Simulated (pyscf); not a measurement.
# Routes from HO–In [singlet] + AsH₃

The step in row 1 breaks two bonds and forms two; that in row 2 breaks three and forms three. Each was searched with GFN2-xTB (tblite) first. Structures and frequencies: ωB97X-D3(BJ)/def2-SVP in PySCF. Energies: ωB97M-D3(BJ)/def2-TZVP, kJ/mol, from the separated reactants, singlet surface; ΔG‡ with ideal gas, 1 atm, RRHO with modes under 100 cm⁻¹ raised to 100, one conformer, R ln 2 for chiral ones without a mode under 150 cm⁻¹.

```csv
products,type,ΔE‡,ΔE,ΔG‡ 298 K,ΔG‡ 900 K,ν‡ (cm⁻¹)
H₂As–In [singlet] + H₂O,four-centre exchange,48.1,+15.2,84.1,161.5,1135i
HO–AsH–In [singlet] + H₂,multi-bond step,209.4,+59.5,251.3,329.8,606i
```

Row 1: On the reactant side the descent ends in a complex, 19.5 kJ/mol under the separated species and 52.3 kJ/mol under the saddle at ωB97X-D3(BJ)/def2-TZVP. On the product side the descent ends in a bound adduct, 41.7 kJ/mol under the separated species and 87.0 kJ/mol under the saddle at ωB97X-D3(BJ)/def2-TZVP. The sign of this row's ΔE depends on the functional: at ωB97X-D3(BJ)/def2-TZVP the separated products lie below the separated reactants, not above them as in the table. Row 2: On the reactant side the descent ends in a complex, 32.8 kJ/mol under the separated species and 226.4 kJ/mol under the saddle at ωB97X-D3(BJ)/def2-TZVP. 

Plain bond fissions and candidates not yet searched are not listed, and one of them may be faster. Each barrier is that of the saddle found; lower ones may exist. Elements up to Kr have no core potential and no relativistic terms here. Elements past Kr carry the def2 core potentials, without spin-orbit coupling.
